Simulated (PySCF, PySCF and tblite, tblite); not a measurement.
# 2-Pentene, (Z)- (C5H10): conformers and averaged spectra

Aim: find the conformers of 2-Pentene, (Z)- (C5H10) (`C/C=C\CC`), weigh them, and average their properties.

Computed with tblite 0.8.0 (tight binding) and PySCF 2.14.0 (DFT, with response routines of our own); each step states its level. Atoms count from 0 throughout.

### Step 1. The starting structure

15 atoms, charge 0, multiplicity 1; geometry from: MMFF94s geometry.

Bonds of the start (Å): C0–C1 1.50, C0–H5 1.11, C0–H6 1.10, C0–H7 1.09, C1–C2 1.35, C1–H8 1.07, C2–C3 1.48, C2–H9 1.09, C3–C4 1.53, C3–H10 1.09, C3–H11 1.11, C4–H12 1.10, C4–H13 1.10, C4–H14 1.10.

### Step 2. GFN2-xTB relaxation, conformer 1

Job settings and geometry (Å):

```
{"job": {"xc": "GFN2-xTB", "basis": "xTB", "kind": "relax"}, "charge": 0, "multiplicity": 1}
C     -2.074000    -0.089500     0.514100
C     -1.274900     0.748000    -0.434700
C      0.005700     0.532400    -0.816000
C      0.900000    -0.593300    -0.447900
C      2.039900    -0.129000     0.455800
H     -2.944900    -0.514500    -0.016900
H     -2.461900     0.547100     1.321400
H     -1.514000    -0.899400     0.975100
H     -1.777300     1.618500    -0.815700
H      0.428800     1.258700    -1.503200
H      1.310300    -1.037800    -1.358900
H      0.355800    -1.409900     0.066000
H      1.658000     0.290500     1.398300
H      2.707600    -0.965100     0.688700
H      2.636400     0.651400    -0.048100
```

The run is started by

```console
$ OMP_NUM_THREADS=1 python ens_run.py task.json out
```

The driver reads the study from task.json and runs its stages one after another.

The log of the run:

```text
step      E/eV     max force
  0    -429.17207    1.860
  1    -429.19881    1.692
  2    -429.22054    0.229
  3    -429.22328    0.122
  4    -429.22630    0.085
  5    -429.22689    0.071
  6    -429.22752    0.042
  7    -429.22773    0.034
  8    -429.22773    0.034
  9    -429.22782    0.025
 10    -429.22797    0.033
 11    -429.22806    0.048
 12    -429.22824    0.051
 13    -429.22846    0.050
 14    -429.22866    0.052
 15    -429.22890    0.041
 16    -429.22908    0.031
 17    -429.22921    0.027
 18    -429.22930    0.020
 19    -429.22936    0.020
 20    -429.22940    0.017
 21    -429.22943    0.015
 22    -429.22945    0.011
 23    -429.22947    0.011
 24    -429.22949    0.009
 25    -429.22949    0.006
 26    -429.22950    0.006
 27    -429.22951    0.006
 28    -429.22951    0.007
 29    -429.22952    0.006
 30    -429.22952    0.006
 31    -429.22953    0.007
 32    -429.22953    0.007
 33    -429.22954    0.005
 34    -429.22954    0.007
 35    -429.22955    0.008
 36    -429.22956    0.010
 37    -429.22957    0.008
 38    -429.22957    0.005
 39    -429.22958    0.005
 40    -429.22958    0.007
 41    -429.22959    0.007
 42    -429.22959    0.005
 43    -429.22960    0.006
 44    -429.22960    0.008
 45    -429.22961    0.010
 46    -429.22962    0.010
 47    -429.22963    0.008
 48    -429.22964    0.008
 49    -429.22965    0.008
 50    -429.22966    0.012
 51    -429.22968    0.009
 52    -429.22969    0.007
 53    -429.22970    0.008
 54    -429.22971    0.010
 55    -429.22972    0.010
 56    -429.22974    0.009
 57    -429.22975    0.010
 58    -429.22977    0.012
 59    -429.22980    0.013
 60    -429.22982    0.012
 61    -429.22984    0.011
 62    -429.22985    0.008
 63    -429.22986    0.007
 64    -429.22987    0.006
 65    -429.22987    0.005
 66    -429.22988    0.004
 67    -429.22988    0.004
 68    -429.22988    0.004
```

Gain 0.058 eV; displacement 0.05 Å root mean square.

### Step 3. DFT optimisation, start 1: PBE0-D3(BJ)/def2-SVP

Job settings and geometry (Å):

```
{"job": {"kind": "geom", "xc": "PBE0", "basis": "def2-SVP", "d3": "d3bj", "grid": 1, "maxiter": 40}, "charge": 0, "multiplicity": 1}
C     -2.079370    -0.097730     0.499340
C     -1.252612     0.742877    -0.418059
C     -0.008004     0.525292    -0.814028
C      0.889627    -0.609087    -0.426875
C      2.044512    -0.112300     0.444108
H     -2.964681    -0.458346    -0.024931
H     -2.420030     0.503621     1.342218
H     -1.530967    -0.951848     0.883879
H     -1.765289     1.623740    -0.786190
H      0.455465     1.244963    -1.477980
H      1.298461    -1.060243    -1.335555
H      0.338047    -1.380915     0.109268
H      1.660466     0.333931     1.358877
H      2.704262    -0.935540     0.709564
H      2.625700     0.639575    -0.085548
```

The log of the run:

```text
step      E/eV     max force
  0     -5337.63534   0.7994
  1     -5337.68157   0.1953
  2     -5337.68203   0.1146
  3     -5337.68334   0.1249
  4     -5337.68377   0.0308
  5     -5337.68387   0.0066
```

It took 31 s on 1 thread of Intel Xeon Platinum 8559C, shared host; peak memory 0.49 GiB.

Gain 0.049 eV; displacement 0.07 Å root mean square.

### Step 4. Shieldings, conformer 1: PBE0/pcSseg-1 in chloroform

Job settings and geometry (Å):

```
{"job": {"xc": "PBE0", "basis": "pcSseg-1", "solvent": "chloroform", "kind": "nmr", "pop": true}, "charge": 0, "multiplicity": 1}
C     -2.125361    -0.108801     0.466854
C     -1.279345     0.745132    -0.419447
C     -0.006971     0.538845    -0.782380
C      0.892386    -0.588113    -0.378599
C      2.102003    -0.114647     0.423207
H     -3.027996    -0.455391    -0.064144
H     -2.480861     0.463939     1.339969
H     -1.595133    -0.995307     0.840927
H     -1.771140     1.643337    -0.812961
H      0.454673     1.287940    -1.438800
H      1.246538    -1.103010    -1.289878
H      0.336280    -1.343017     0.198456
H      1.788792     0.359800     1.365916
H      2.773529    -0.951562     0.669328
H      2.688192     0.628846    -0.140359
```

The log of the run:

```text
coarse grid: 11632 points
cycle   1  E = -196.1927521874  dE =  2.605e-01  |g| = 3.689e-01  |ddm| = 3.200e+00
cycle   2  E = -196.1916231918  dE =  1.129e-03  |g| = 3.863e-01  |ddm| = 6.470e-01
cycle   3  E = -196.2316489809  dE = -4.003e-02  |g| = 2.304e-02  |ddm| = 3.277e-01
cycle   4  E = -196.2317003438  dE = -5.136e-05  |g| = 1.717e-02  |ddm| = 3.208e-02
cycle   5  E = -196.2317678633  dE = -6.752e-05  |g| = 5.571e-03  |ddm| = 1.629e-02
cycle   6  E = -196.2317753167  dE = -7.453e-06  |g| = 1.097e-03  |ddm| = 4.429e-03
final grid: 109760 points
cycle   7  E = -196.2622972967  dE = -2.438e-05  |g| = 7.594e-03  |ddm| = 2.113e-02
cycle   8  E = -196.2622944840  dE =  2.813e-06  |g| = 8.365e-03  |ddm| = 1.235e-02
cycle   9  E = -196.2623126211  dE = -1.814e-05  |g| = 3.547e-04  |ddm| = 6.365e-03
cycle  10  E = -196.2623126432  dE = -2.210e-08  |g| = 1.914e-04  |ddm| = 3.975e-04
cycle  11  E = -196.2623126518  dE = -8.566e-09  |g| = 4.862e-05  |ddm| = 1.622e-04
cycle  12  E = -196.2623126523  dE = -5.517e-10  |g| = 1.449e-05  |ddm| = 4.803e-05
converged SCF energy = -196.2623126523

GIAO shielding tensors (ppm)
atom      isotropic    diamagn.    paramagn.     s11        s22        s33       span
  0 C      170.012     248.228     -78.216    152.162    175.105    182.771     30.609
  1 C       52.139     255.765    -203.625    -60.354     60.981    155.791    216.145
  2 C       43.908     257.305    -213.397    -71.687     57.536    145.875    217.561
  3 C      161.421     247.139     -85.718    145.082    167.013    172.167     27.085
  4 C      168.512     246.851     -78.338    157.114    163.515    184.907     27.793
  5 H       29.680      27.787       1.893     25.747     26.992     36.301     10.555
  6 H       29.659      28.546       1.113     25.923     27.040     36.014     10.091
  7 H       29.132      31.174      -2.042     24.479     30.321     32.595      8.117
  8 H       25.617      31.011      -5.394     23.007     25.427     28.416      5.410
  9 H       25.602      32.358      -6.756     23.293     25.113     28.398      5.105
 10 H       29.495      30.049      -0.554     24.909     27.795     35.779     10.869
 11 H       28.844      32.145      -3.301     24.304     28.871     33.356      9.052
 12 H       30.536      30.073       0.463     26.409     29.171     36.027      9.618
 13 H       30.084      28.258       1.826     25.907     27.307     37.039     11.132
 14 H       30.245      29.163       1.081     26.439     28.255     36.039      9.600
```

It took 13 s on 1 thread of Intel Xeon Platinum 8559C, shared host; peak memory 0.79 GiB.

This run: HOMO -6.93 eV, LUMO 0.68 eV; dipole 0.36 D.

### Step 5. Single-point energy, conformer 1: CAM-B3LYP/def2-TZVP in chloroform

The job, as its differences from that of step 4:

```diff
@@ -1,2 +1,2 @@
-{"job": {"xc": "PBE0", "basis": "pcSseg-1", "solvent": "chloroform", "kind": "nmr", "pop": true}, "charge": 0, "multiplicity": 1}
+{"job": {"xc": "CAM-B3LYP", "basis": "def2-TZVP", "solvent": "chloroform", "kind": "sp"}, "charge": 0, "multiplicity": 1}
 C     -2.125361    -0.108801     0.466854
```

The log of the run:

```text
coarse grid: 11632 points
cycle   1  E = -196.4657462287  dE =  3.766e-01  |g| = 3.072e-01  |ddm| = 2.589e+00
cycle   2  E = -196.4781806033  dE = -1.243e-02  |g| = 2.342e-01  |ddm| = 4.206e-01
cycle   3  E = -196.4919459144  dE = -1.377e-02  |g| = 2.444e-02  |ddm| = 1.774e-01
cycle   4  E = -196.4921097993  dE = -1.639e-04  |g| = 9.026e-03  |ddm| = 3.651e-02
cycle   5  E = -196.4921268466  dE = -1.705e-05  |g| = 3.699e-03  |ddm| = 8.481e-03
cycle   6  E = -196.4921302048  dE = -3.358e-06  |g| = 6.160e-04  |ddm| = 2.975e-03
final grid: 109760 points
cycle   7  E = -196.4855170325  dE = -3.879e-05  |g| = 4.077e-03  |ddm| = 4.788e-02
cycle   8  E = -196.4855181573  dE = -1.125e-06  |g| = 3.451e-03  |ddm| = 6.140e-03
cycle   9  E = -196.4855210221  dE = -2.865e-06  |g| = 2.202e-04  |ddm| = 2.156e-03
cycle  10  E = -196.4855210287  dE = -6.589e-09  |g| = 1.612e-04  |ddm| = 3.348e-04
cycle  11  E = -196.4855210346  dE = -5.955e-09  |g| = 2.910e-05  |ddm| = 1.189e-04
cycle  12  E = -196.4855210348  dE = -2.175e-10  |g| = 7.869e-06  |ddm| = 3.107e-05
converged SCF energy = -196.4855210348
```

Wall time 12 s (1 thread of Intel Xeon Platinum 8559C, shared host); peak memory 0.95 GiB.

In short: HOMO -8.20 eV, LUMO 1.75 eV; dipole 0.34 D.

### Step 6. Couplings, conformer 1: B3LYP/pcJ-1

The job, as its differences from that of step 5:

```diff
@@ -1,2 +1,2 @@
-{"job": {"xc": "CAM-B3LYP", "basis": "def2-TZVP", "solvent": "chloroform", "kind": "sp"}, "charge": 0, "multiplicity": 1}
+{"job": {"xc": "B3LYP", "basis": "pcJ-1", "kind": "j"}, "charge": 0, "multiplicity": 1}
 C     -2.125361    -0.108801     0.466854
```

The log of the run:

```text
coarse grid: 11632 points
cycle   1  E = -196.4583938828  dE =  1.996e-01  |g| = 4.508e-01  |ddm| = 2.880e+00
cycle   2  E = -196.4389260772  dE =  1.947e-02  |g| = 5.293e-01  |ddm| = 8.238e-01
cycle   3  E = -196.5137024185  dE = -7.478e-02  |g| = 3.547e-02  |ddm| = 4.615e-01
cycle   4  E = -196.5137330977  dE = -3.068e-05  |g| = 3.193e-02  |ddm| = 5.375e-02
cycle   5  E = -196.5139718664  dE = -2.388e-04  |g| = 9.174e-03  |ddm| = 2.930e-02
cycle   6  E = -196.5139918974  dE = -2.003e-05  |g| = 1.623e-03  |ddm| = 7.435e-03
cycle   7  E = -196.5139924746  dE = -5.772e-07  |g| = 3.382e-04  |ddm| = 1.292e-03
final grid: 109760 points
cycle   8  E = -196.5562077149  dE = -9.135e-05  |g| = 5.865e-03  |ddm| = 1.646e-02
cycle   9  E = -196.5562041514  dE =  3.563e-06  |g| = 6.844e-03  |ddm| = 9.734e-03
cycle  10  E = -196.5562163609  dE = -1.221e-05  |g| = 2.828e-04  |ddm| = 5.469e-03
cycle  11  E = -196.5562163591  dE =  1.818e-09  |g| = 2.715e-04  |ddm| = 4.271e-04
cycle  12  E = -196.5562163771  dE = -1.798e-08  |g| = 5.854e-05  |ddm| = 2.365e-04
cycle  13  E = -196.5562163779  dE = -7.854e-10  |g| = 1.597e-05  |ddm| = 5.290e-05
converged SCF energy = -196.5562163779

Indirect spin-spin couplings (Hz)
  i      j    bonds     total        FC       PSO       DSO        SD
  0 C    1 C    1     47.232    48.410    -1.348     0.171         -
  0 C    2 C    2     -0.061     0.345    -0.358    -0.049         -
  0 C    3 C    3      4.619     4.801    -0.185     0.003         -
  0 C    4 C    4     -0.999    -0.994     0.024    -0.029         -
  0 C    5 H    1    132.315   130.438     1.307     0.570         -
  0 C    6 H    1    132.166   130.284     1.309     0.572         -
  0 C    7 H    1    132.335   130.528     1.184     0.623         -
  0 C    8 H    2      5.673     5.838     0.163    -0.328         -
  0 C    9 H    3      9.749     9.885     0.354    -0.490         -
  0 C   10 H    4     -1.206    -1.148     0.163    -0.221         -
  0 C   11 H    4      0.158     0.125    -0.219     0.252         -
  0 C   13 H    5     -0.210    -0.191     0.156    -0.175         -
  0 C   14 H    5      0.193     0.217     0.191    -0.215         -
  1 C    2 C    1     77.832    87.635    -9.985     0.183         -
  1 C    3 C    2      0.118     0.483    -0.329    -0.036         -
  1 C    4 C    3      3.966     3.903     0.112    -0.049         -
  1 C    5 H    2     -7.564    -7.514     0.148    -0.197         -
  1 C    6 H    2     -7.441    -7.392     0.145    -0.194         -
  1 C    7 H    2     -4.392    -4.146    -0.032    -0.214         -
  1 C    8 H    1    159.861   158.592     0.498     0.771         -
  1 C    9 H    2      0.138     1.876    -1.344    -0.393         -
  1 C   10 H    3      7.047     7.141     0.265    -0.359         -
  1 C   11 H    3      5.341     5.732    -0.412     0.020         -
  1 C   12 H    4     -0.318    -0.301     0.012    -0.029         -
  1 C   13 H    4      0.899     0.907     0.306    -0.314         -
  1 C   14 H    4     -0.219    -0.221     0.227    -0.226         -
  2 C    3 C    1     46.081    47.344    -1.472     0.209         -
  2 C    4 C    2     -2.424    -2.207    -0.226     0.009         -
  2 C    5 H    3      7.358     7.477     0.248    -0.368         -
  2 C    6 H    3      7.586     7.707     0.248    -0.368         -
  2 C    7 H    3      5.548     5.958    -0.402    -0.008         -
  2 C    8 H    2     -0.588     1.146    -1.338    -0.395         -
  2 C    9 H    1    159.033   157.761     0.443     0.829         -
  2 C   10 H    2     -7.441    -7.359     0.020    -0.102         -
  2 C   11 H    2     -4.012    -3.757    -0.128    -0.127         -
  2 C   12 H    3      2.129     2.103    -0.013     0.039         -
  2 C   13 H    3     11.374    11.406     0.378    -0.410         -
  2 C   14 H    3      3.260     3.280    -0.074     0.054         -
  3 C    4 C    1     36.520    36.527    -0.175     0.168         -
  3 C    5 H    4     -1.369    -1.314     0.141    -0.197         -
  3 C    6 H    4     -1.349    -1.290     0.139    -0.198         -
  3 C    8 H    3      9.180     9.304     0.333    -0.457         -
  3 C    9 H    2      4.931     5.082     0.077    -0.227         -
  3 C   10 H    1    130.899   129.048     1.042     0.810         -
  3 C   11 H    1    130.722   128.923     0.942     0.857         -
  3 C   12 H    2     -3.737    -3.786     0.237    -0.187         -
  3 C   13 H    2     -2.591    -2.605     0.228    -0.214         -
  3 C   14 H    2     -3.751    -3.813     0.263    -0.202         -
  4 C    5 H    5      2.543     2.560     0.222    -0.240         -
  4 C    6 H    5      2.615     2.630     0.107    -0.122         -
  4 C    8 H    4     -1.974    -1.973     0.269    -0.270         -
  4 C    9 H    3      2.883     2.884     0.055    -0.056         -
  4 C   10 H    2     -6.128    -6.145     0.236    -0.219         -
  4 C   11 H    2     -3.317    -3.328     0.215    -0.204         -
  4 C   12 H    1    134.245   132.510     1.153     0.581         -
  4 C   13 H    1    132.578   130.797     1.228     0.552         -
  4 C   14 H    1    132.052   130.264     1.210     0.578         -
  5 H    6 H    2    -20.617   -20.726     2.645    -2.536         -
  5 H    7 H    2    -14.184   -14.267     2.615    -2.532         -
  5 H    8 H    3      4.572     4.673     0.675    -0.777         -
  5 H    9 H    4     -3.293    -3.168     1.465    -1.590         -
  5 H   10 H    5      3.281     3.377     0.704    -0.800         -
  5 H   12 H    6     -0.202    -0.145     0.751    -0.808         -
  5 H   13 H    6      0.289     0.352     0.830    -0.893         -
  5 H   14 H    6     -0.219    -0.146     0.942    -1.015         -
  6 H    7 H    2    -14.175   -14.259     2.607    -2.523         -
  6 H    8 H    3      4.621     4.721     0.663    -0.763         -
  6 H    9 H    4     -3.329    -3.203     1.457    -1.583         -
  6 H   10 H    5      3.762     3.858     1.258    -1.354         -
  6 H   12 H    6     -0.156    -0.126    -0.186     0.156         -
  6 H   13 H    6      0.551     0.619     0.656    -0.723         -
  7 H    8 H    3     15.207    15.342     2.749    -2.884         -
  7 H    9 H    4     -1.020    -0.820     1.576    -1.776         -
  7 H   11 H    5     -0.487    -0.782    -3.127     3.422         -
  8 H    9 H    3     12.524    12.942    -0.271    -0.147         -
  8 H   10 H    4     -2.789    -2.680     1.449    -1.558         -
  8 H   11 H    4     -1.018    -0.824     1.551    -1.744         -
  8 H   13 H    5      0.153     0.227     1.227    -1.301         -
  9 H   10 H    3      4.952     5.014     0.452    -0.513         -
  9 H   11 H    3     13.184    13.306     2.681    -2.802         -
  9 H   12 H    4     -0.312    -0.226     0.621    -0.706         -
  9 H   13 H    4     -0.292    -0.227     1.456    -1.522         -
  9 H   14 H    4     -0.239    -0.269    -0.969     1.000         -
 10 H   11 H    2    -15.019   -15.156     2.095    -1.958         -
 10 H   12 H    3     16.941    17.030     2.762    -2.850         -
 10 H   13 H    3      4.639     4.742     0.394    -0.497         -
 10 H   14 H    3      4.061     4.153     0.549    -0.642         -
 11 H   12 H    3      4.775     4.872     0.401    -0.498         -
 11 H   13 H    3      3.401     3.505     0.394    -0.498         -
 11 H   14 H    3     16.568    16.656     2.714    -2.802         -
 12 H   13 H    2    -13.374   -13.435     2.701    -2.641         -
 12 H   14 H    2    -13.954   -14.028     2.581    -2.507         -
 13 H   14 H    2    -14.051   -14.122     2.687    -2.616         -
```

It took 28 s on 1 thread of Intel Xeon Platinum 8559C, shared host; peak memory 1 GiB.

In short: HOMO -6.69 eV, LUMO 0.44 eV; dipole 0.25 D.

### Step 7. Boltzmann average: properties at PBE0/pcSseg-1 in chloroform

Job settings and geometry (Å):

```
{"job": {"study": "conf", "smiles": "C/C=C\\CC", "search": {"seed": 4381, "n_embed": 90, "ff_keep": 14, "window": 3.0, "nmax": 8, "temps": [150, 200, 250, 298.15, 400], "t_ref": 298.15, "order": 0.0005, "geom": true}, "level": {"nmr": {"xc": "PBE0", "basis": "pcSseg-1", "solvent": "chloroform"}, "sp": {"xc": "CAM-B3LYP", "basis": "def2-TZVP", "solvent": "chloroform"}, "j": {"xc": "B3LYP", "basis": "pcJ-1", "top": 4}}, "kind": "conf"}, "charge": 0, "multiplicity": 1}
C     -2.125361    -0.108801     0.466854
C     -1.279345     0.745132    -0.419447
C     -0.006971     0.538845    -0.782380
C      0.892386    -0.588113    -0.378599
C      2.102003    -0.114647     0.423207
H     -3.027996    -0.455391    -0.064144
H     -2.480861     0.463939     1.339969
H     -1.595133    -0.995307     0.840927
H     -1.771140     1.643337    -0.812961
H      0.454673     1.287940    -1.438800
H      1.246538    -1.103010    -1.289878
H      0.336280    -1.343017     0.198456
H      1.788792     0.359800     1.365916
H      2.773529    -0.951562     0.669328
H      2.688192     0.628846    -0.140359
```

The log of the run:

```text
conformer  sym    E(xTB)   E(DFT)   G(298.15 K)  weight  dipole/D
    1     C1      0.000    0.000    0.000   1.0000    0.344

mean shielding (ppm) by class
class atoms           150 K      200 K      250 K   298.15 K      400 K
  0 C  0            170.012    170.012    170.012    170.012    170.012
  1 C  1             52.139     52.139     52.139     52.139     52.139
  2 C  2             43.908     43.908     43.908     43.908     43.908
  3 C  3            161.421    161.421    161.421    161.421    161.421
  4 C  4            168.512    168.512    168.512    168.512    168.512
  5 H  5,6,7          29.49      29.49      29.49      29.49      29.49
  6 H  8             25.617     25.617     25.617     25.617     25.617
  7 H  9             25.602     25.602     25.602     25.602     25.602
  8 H  10,11         29.169     29.169     29.169     29.169     29.169
  9 H  12,13,14      30.288     30.288     30.288     30.288     30.288
```

The search (ETKDG and KDG, MMFF94s, GFN2-xTB) embedded 90 structures, kept 2 distinct ones after the force field and 1 after xTB; 1 was carried on (window 3.0 kcal/mol at the search's own energies). Energies: CAM-B3LYP/def2-TZVP in chloroform with D3(BJ).

Conformer by conformer (298 K):

```
no.  group  mirror pair  ΔE xTB  ΔE DFT    ΔG  weight (%)  μ (D)  C1–C2–C3–C4 (°)      A, B, C (GHz)
  1     C1          yes    0.00    0.00  0.00       100.0   0.34             -117  10.90, 2.61, 2.38
```

Energies in kcal/mol. ΔG holds xTB vibrations and rotation, symmetry numbers and mirror pairs.

Shifts against references run at the same level (1H TMS 31.25, 13C TMS 185.2 ppm of shielding), by class of atoms, at 298 K:

```csv
atoms,environment,average
C2,alkene CH,141.3
C1,alkene CH,133.0
C3,allylic sp3 CH2,23.7
C4,methyl carbon,16.7
C0,allylic methyl carbon,15.2
H9,hydrogen on an alkene CH,5.64
H8,hydrogen on an alkene CH,5.63
"H10, H11",hydrogen on an allylic sp3 CH2,2.08
"H5, H6, H7",hydrogen on an allylic methyl carbon,1.76
"H12, H13, H14",hydrogen on a methyl carbon,0.96
```

Couplings (Hz, B3LYP/pcJ-1; one pair named for each class, the eight largest averages at most for each number of bonds), from conformers that hold 100 % of the weight:

| pair | bonds | average |
| --- | --- | --- |
| C1–H8 | 1 | 159.9 |
| C2–H9 | 1 | 159.0 |
| C4–H12 | 1 | 133.0 |
| C0–H5 | 1 | 132.3 |
| C3–H10 | 1 | 130.8 |
| C1–C2 | 1 | 77.8 |
| C0–C1 | 1 | 47.2 |
| C2–C3 | 1 | 46.1 |
| H5–H6 | 2 | -16.3 |
| H10–H11 | 2 | -15.0 |
| H12–H13 | 2 | -13.8 |
| C1–H5 | 2 | -6.5 |
| C2–H10 | 2 | -5.7 |
| C0–H8 | 2 | 5.7 |
| C3–H9 | 2 | 4.9 |
| C4–H10 | 2 | -4.7 |
| H8–H9 | 3 | 12.5 |
| C0–H9 | 3 | 9.8 |
| C3–H8 | 3 | 9.2 |
| H9–H10 | 3 | 9.1 |
| H10–H12 | 3 | 8.4 |
| H5–H8 | 3 | 8.1 |
| C2–H5 | 3 | 6.8 |
| C1–H10 | 3 | 6.2 |
| H5–H9 | 4 | -2.5 |
| C4–H8 | 4 | -2.0 |
| H8–H10 | 4 | -1.9 |
| C3–H5 | 4 | -0.9 |
| C0–H10 | 4 | -0.5 |

Effective distances for nuclear Overhauser effects, ⟨r⁻⁶⟩^(−1/6) as a mean over all pairs of two classes, so longer than the nearest pair where a class holds remote atoms (Å): H8···H9 2.34; H10···H12 2.63; H5···H8 2.67; H9···H10 2.71; H5···H10 2.72; H9···H12 3.02; H8···H10 3.93.

### Step 8. Summary of results

| quantity | value |
| --- | --- |
| conformers | 1; the first in weight is no. 1 (C1), 100 % at 298 K |
| root-mean-square dipole | 0.34 D |
| averaged 13C shifts (PBE0/pcSseg-1 in chloroform) | 141.3, 133.0, 23.7, 16.7, 15.2 ppm |
| averaged 1H shifts (PBE0/pcSseg-1 in chloroform) | 5.64, 5.63, 2.08, 1.76, 0.96 ppm |

**Reading.** The search found one conformer in the window, so the averages are its own values.
